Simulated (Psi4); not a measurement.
# UHF/STO-3G run of SiNH4O (SMILES N[SiH]O)

Aim: the vertical ionisation energy of SiNH4O at UHF/STO-3G, from 2 runs. 

The results are computed with Psi4 1.11.

6 further runs of the same task are left out: 4 that didn't finish, 2 set aside as unsound or not needed. Runs told in other sessions of the task aren't counted.

### Step 1. The system as given

SiNH4O: 7 atoms, total charge 0, spin state doublet. SMILES: `N[SiH]O`. The shape is that of a PBE0-D4/def2-TZVP optimisation. This is one conformer, not always the lowest.

Bond lengths: N1–Si2 1.723 Å, Si2–O3 1.649 Å, N1–H4 1.008 Å, N1–H5 1.009 Å, Si2–H6 1.500 Å, O3–H7 0.961 Å. Angles: N1–Si2–O3 109.4°, N1–Si2–H6 104.3°, O3–Si2–H6 112.7°, Si2–N1–H4 120.5°, Si2–N1–H5 118.7°, Si2–O3–H7 115.8°, H4–N1–H5 110.8°.

### Step 2. Energy and gradient at UHF/STO-3G

Input file input.json:

```json
{
  "schema_name": "qcschema_input",
  "schema_version": 1,
  "molecule": {
    "schema_name": "qcschema_molecule",
    "schema_version": 2,
    "symbols": ["N", "Si", "O", "H", "H", "H", "H"],
    "geometry": [-1.31317068, 1.03613683, -1.08697047, 0.55387873, 0.30046645, 1.47644302, 3.06683653, -1.27065185, 0.51079297, -0.67255353, 2.20738909, -2.44681739, -3.1857003, 1.27216363, -0.81806244, -1.13213492, -1.25080972, 3.14582708, 2.79849542, -2.42338478, -0.86738429],
    "molecular_charge": 0,
    "molecular_multiplicity": 2,
    "fix_symmetry": "c1",
    "fix_com": true,
    "fix_orientation": true
  },
  "driver": "gradient",
  "model": {
    "method": "scf",
    "basis": "STO-3G"
  },
  "keywords": {
    "reference": "uhf",
    "puream": true,
    "e_convergence": 1e-09,
    "d_convergence": 1e-08,
    "scf_type": "pk",
    "maxiter": 100,
    "scf_properties": ["LOWDIN_CHARGES", "WIBERG_LOWDIN_INDICES", "MULLIKEN_CHARGES"]
  }
}
```

Run with:

```bash
$ psi4 --qcschema input.json -n 1 --memory 2200MB
```

stdout:

```text
[...]
  Running in c1 symmetry.
[...]
  Nuclear repulsion =  111.033668838006434
[...]
  Multiplicity = 2
[...]
  Nalpha       = 17
  Nbeta        = 16
[...]
    Number of basis functions: 23
[...]
   @UHF iter   1:  -415.40790780167526   -2.12503e+00   1.24094e-02 ADIIS/DIIS
[...]
   @UHF iter  13:  -415.47336354441165    1.13687e-13   4.25989e-09 DIIS
[...]
   @S^2 Observed:                7.525886896E-01
[...]
    Orbital Energies [Eh]
    ---------------------
    Alpha Occupied:
       1A    -67.960717     2A    -20.153042     3A    -15.231925
       4A     -5.953611     5A     -3.987494     6A     -3.972898
       7A     -3.972108     8A     -1.220329     9A     -1.053335
      10A     -0.658147    11A     -0.578850    12A     -0.535435
      13A     -0.455746    14A     -0.394621    15A     -0.355047
      16A     -0.330935    17A     -0.209976
    Alpha Virtual:
      18A      0.516380    19A      0.531663    20A      0.545113
      21A      0.741235    22A      0.750666    23A      0.797227
[...]
  @UHF Final Energy:  -415.47336354441165
   => Energetics <=
    Nuclear Repulsion Energy =            111.0336688380064345
    One-Electron Energy =                -799.4309499360065274
    Two-Electron Energy =                 272.9239175535884669
    Total Energy =                       -415.4733635444116544
  UHF NO Occupations:
  HONO-2 :   15  A 1.9996013
  HONO-1 :   16  A 1.9993392
  HONO-0 :   17  A 1.0000000
  LUNO+0 :   18  A 0.0006608
  LUNO+1 :   19  A 0.0003987
[...]
 Multipole Moments:
 ------------------------------------------------------------------------------------
     Multipole            Electronic (a.u.)      Nuclear  (a.u.)        Total (a.u.)
 ------------------------------------------------------------------------------------
 L = 1.  Multiply by 2.5417464519 to convert [e a0] to [Debye]
 Dipole X            :        -21.2932882           20.9049064           -0.3883819
 Dipole Y            :         -0.6214663            1.0996315            0.4781652
 Dipole Z            :        -16.2174222           16.1613157           -0.0561065
 Magnitude           :                                                    0.6185712
[...]
  Mulliken Charges: (a.u.)
   Center  Symbol    Alpha    Beta     Spin     Total
       1     N     3.86482  3.75437  0.11045 -0.61919
       2    SI     6.97571  6.17511  0.80060  0.84917
       3     O     4.25458  4.24846  0.00612 -0.50303
       4     H     0.42155  0.43255 -0.01100  0.14590
       5     H     0.42161  0.43000 -0.00839  0.14838
       6     H     0.62924  0.55761  0.07163 -0.18684
       7     H     0.43249  0.40189  0.03059  0.16562
   Total alpha = 17.00000, Total beta = 16.00000, Total charge = -0.00000
  Lowdin Charges: (a.u.)
[...]
  -Total Gradient:
     Atom            X                  Y                   Z
    ------   -----------------  -----------------  -----------------
       1       -0.005842319406     0.015136632277    -0.001840860770
       2        0.029354135085     0.002539870210    -0.026861879745
       3       -0.024261515740    -0.006671425935    -0.018888552667
       4       -0.000598249717    -0.008080765224     0.006220173996
       5        0.008497140315    -0.004566973807     0.000626233840
       6       -0.019736123478    -0.013131838012     0.020009772049
       7        0.012586932942     0.014774500491     0.020735113301
[...]
```

The result, in JSON:

```text
{
 "driver": "gradient",
 "model": {
  "method": "scf",
  "basis": "STO-3G"
 },
 "success": true,
 "return_result": [-0.005842319405866839, 0.015136632277007428, -0.0018408607703198562, 0.029354135085457575, 0.002539870210191253, -0.026861879745206846, -0.024261515740202327, -0.006671425934611119, -0.01888855266745071, -0.0005982497169487871, -0.008080765224291103, 0.0062201739955362045, 0.008497140314703666, -0.004566973806565927, 0.0006262338401533049, -0.019736123478263534, -0.013131838012165872, 0.02000977204873297, 0.012586932941597434, 0.014774500490598863, 0.02073511330053901],
 "properties": {
  "calcinfo_nbasis": 23,
  "calcinfo_nmo": 23,
  "calcinfo_nalpha": 17,
  "calcinfo_nbeta": 16,
  "calcinfo_natom": 7,
  "nuclear_repulsion_energy": 111.03366883800643,
  "return_energy": -415.47336354441165,
  "return_gradient": [-0.005842319405866839, 0.015136632277007428, -0.0018408607703198562, 0.029354135085457575, 0.002539870210191253, -0.026861879745206846, -0.024261515740202327, -0.006671425934611119, -0.01888855266745071, -0.0005982497169487871, -0.008080765224291103, 0.0062201739955362045, 0.008497140314703666, -0.004566973806565927, 0.0006262338401533049, -0.019736123478263534, -0.013131838012165872, 0.02000977204873297, 0.012586932941597434, 0.014774500490598863, 0.02073511330053901],
  "scf_one_electron_energy": -799.4309499360065,
  "scf_two_electron_energy": 272.92391755358847,
  "scf_dipole_moment": [-0.38838186838598077, 0.4781652023215287, -0.05610647389681489],
  "scf_total_energy": -415.47336354441165,
  "scf_total_gradient": [-0.005842319405866839, 0.015136632277007428, -0.0018408607703198562, 0.029354135085457575, 0.002539870210191253, -0.026861879745206846, -0.024261515740202327, -0.006671425934611119, -0.01888855266745071, -0.0005982497169487871, -0.008080765224291103, 0.0062201739955362045, 0.008497140314703666, -0.004566973806565927, 0.0006262338401533049, -0.019736123478263534, -0.013131838012165872, 0.02000977204873297, 0.012586932941597434, 0.014774500490598863, 0.02073511330053901],
  "scf_iterations": 13
 }
}
```

Run time: 1.3 s. Hardware: 1 thread of Intel Xeon 6975P-C (Granite Rapids), shared host; peak memory 0.18 GiB.

### Step 3. The singlet cation at the same level

Input file calc.inp:

```
memory 2200 MB

molecule molecule1 {
  1 1
  N
  Si 1 1.722728
  O 2 1.649459 1 109.41018
  H 1 1.008413 2 120.53013 3 -64.39333
  H 1 1.008827 4 110.77865 2 145.09283
  H 2 1.500098 3 112.71261 1 115.50188
  H 3 0.961323 2 115.83471 6 79.12854
  symmetry c1
}

set basis STO-3G
set puream true
set e_convergence 1e-09
set d_convergence 1e-08
set scf_type pk

gradient("hf")
```

Run with:

```bash
$ psi4 -n 1 calc.inp calc.out
```

calc.out:

```text
[...]
  Running in c1 symmetry.
[...]
  Nuclear repulsion =  111.033663723902166
[...]
  Multiplicity = 1
[...]
  Nalpha       = 16
  Nbeta        = 16
[...]
    Number of basis functions: 23
[...]
   @RHF iter   1:  -415.19157495654781   -1.90870e+00   1.41838e-02 DIIS/ADIIS
[...]
   @RHF iter  13:  -415.28671362316470   -5.68434e-13   3.08652e-09 DIIS
[...]
    Orbital Energies [Eh]
    ---------------------
    Doubly Occupied:
       1A    -68.368000     2A    -20.461221     3A    -15.578964
       4A     -6.338787     5A     -4.363295     6A     -4.362805
       7A     -4.362292     8A     -1.494841     9A     -1.342155
      10A     -0.925013    11A     -0.861859    12A     -0.811398
      13A     -0.735712    14A     -0.652701    15A     -0.623928
      16A     -0.582141
[...]
  @RHF Final Energy:  -415.28671362316470
   => Energetics <=
    Nuclear Repulsion Energy =            111.0336637239021655
    One-Electron Energy =                -788.9105326200376567
    Two-Electron Energy =                 262.5901552729708328
    Total Energy =                       -415.2867136231647009
[...]
 Multipole Moments:
 ------------------------------------------------------------------------------------
     Multipole            Electronic (a.u.)      Nuclear  (a.u.)        Total (a.u.)
 ------------------------------------------------------------------------------------
 L = 1.  Multiply by 2.5417464519 to convert [e a0] to [Debye]
 Dipole X            :          1.4942797           -1.2071784            0.2871014
 Dipole Y            :          0.5155877            0.6099995            1.1255872
 Dipole Z            :          2.1675980           -2.5995815           -0.4319835
 Magnitude           :                                                    1.2393480
[...]
  -Total Gradient:
     Atom            X                  Y                   Z
    ------   -----------------  -----------------  -----------------
       1       -0.016556019676    -0.005538781613    -0.069413869553
       2        0.091225235706     0.038224688087     0.069298540503
       3       -0.037784169970    -0.037183866944    -0.042996934989
       4       -0.011148212037     0.013634101246     0.016571577162
       5        0.004306371982    -0.019074732434     0.010185084145
       6       -0.040257674736    -0.001252310511    -0.011055482523
       7        0.010214468731     0.011190902172     0.027411085253
[...]
```

Wall time 1.3 s (1 thread of Intel Xeon 6975P-C (Granite Rapids), shared host); peak memory 0.18 GiB.

### Step 4. Outcome

At UHF/STO-3G:

```
                                          quantity          value
                      doublet SiNH4O: total energy  -415.47336 Eh
                     doublet SiNH4O: dipole moment         1.57 D
doublet SiNH4O: HOMO energy (highest over α and β)       -5.71 eV
 doublet SiNH4O: LUMO energy (lowest over α and β)        6.34 eV
                              doublet SiNH4O: ⟨S²⟩          0.753
          doublet SiNH4O: largest force on an atom     2.050 eV/Å
                      singlet cation: total energy  -415.28671 Eh
                       singlet cation: HOMO energy      -15.84 eV
                       singlet cation: LUMO energy       -4.28 eV
                     singlet cation: HOMO–LUMO gap       11.56 eV
          singlet cation: largest force on an atom     6.210 eV/Å
vertical ionisation energy (to the singlet cation)       5.079 eV
```

In words: The vertical ionisation energy comes to 5.08 eV (117 kcal/mol). The largest force (doublet SiNH4O) is 2.05 eV/Å: the shape isn't a stationary point for this species at this level. In a minimal basis such a difference can be off by several eV, whatever the method.
